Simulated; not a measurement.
Input file:

```yaml
crystal:
  periodic: [false, false, false]
  atoms:
    - {symbol: C, position_ang: [0.050000, -0.036874, -1.068994]}
    - {symbol: Li, position_ang: [0.000000, -0.036874, -1.368994]}
    - {symbol: H, position_ang: [0.000000, 1.606355, 1.787325]}
    - {symbol: H, position_ang: [0.000000, -0.913034, 1.205076]}
basis:
  gaussian: {orbitals: STO-3G}
magnetization: {spin_polarized: false, initial_magnetization: 1}
correlation: {method: fic_nevpt4_sd, electrons: all, active_space: {window: {electrons: 9, orbitals: 7}}}
accuracy: high
```

```sh
$ dft run in.yaml --threads 1 --pin off --events-out ev --progress --plain --max-ram 2393MiB
```

**Question.** One thing in this input was set wrong on purpose, beside settings that are merely unusual. What is the gravest fault, and what does the program do?

**Answer.** Atoms on top of each other. How the run ends: converged.
```
187 factors; integrals over basis functions are off by at most 6.0e-8 eV
mean field evaluation 1: about -970.5813 eV, gradient 2.4e1 eV
mean field evaluation 2: about -970.9307 eV, gradient 2.4e1 eV
mean field evaluation 4: about -973.8864 eV, gradient 9.1e0 eV
mean field evaluation 8: about -975.7102 eV, gradient 3.0e0 eV
mean field evaluation 16: about -975.8808 eV, gradient 4.2e-2 eV
mean field evaluation 32: about -957.6374 eV, gradient 1.5e1 eV
mean field -975.88062911 eV, -35.8629516441 hartree, gradient 4.7e-8 eV, S^2 0.750000; 2 other end points of the search recorded, 0 dependent functions left out
reference -975.88062911 eV, -35.8629516441 hartree; 6, 5 occupied and 6, 7 virtual orbitals, 187 factors
state -979.59371421 eV, -35.9994050049 hartree
state -979.59371421 eV, -35.9994050049 hartree; corrected -979.97158252 eV, -36.0132914090 hartree
Total energy: -979.97158252 eV, -36.0132914090 hartree
```

Time and hardware: the run behind this (4 atoms in its input) took 2.1 s (wall time) on one thread of Arm Neoverse V1. The host was shared, so the time is rough. The program was a development build.
